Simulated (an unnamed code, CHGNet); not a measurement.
# How the lattice constant a of K₃Sb (P6₃/mmc, No. 194) moves with the method

No measured value is used here.

Put these levels in order of the lattice constant a that they give for K₃Sb (P6₃/mmc, No. 194), smallest first: CHGNet 0.3.0 (CHGNet), PBE (unnamed code), r²SCAN+rVV10 (unnamed code), r²SCAN-D4 (unnamed code).

r²SCAN+rVV10 (6.027 Å), r²SCAN-D4 (6.053 Å), CHGNet 0.3.0 (6.085 Å), PBE (6.123 Å)

The unnamed code's density-functional and Hartree–Fock values are scalar-relativistic unless marked +SOC, with PAW data made under PBE.

Machine-learned potentials (CHGNet 0.3.0) are trained on DFT data, which may include these solids.
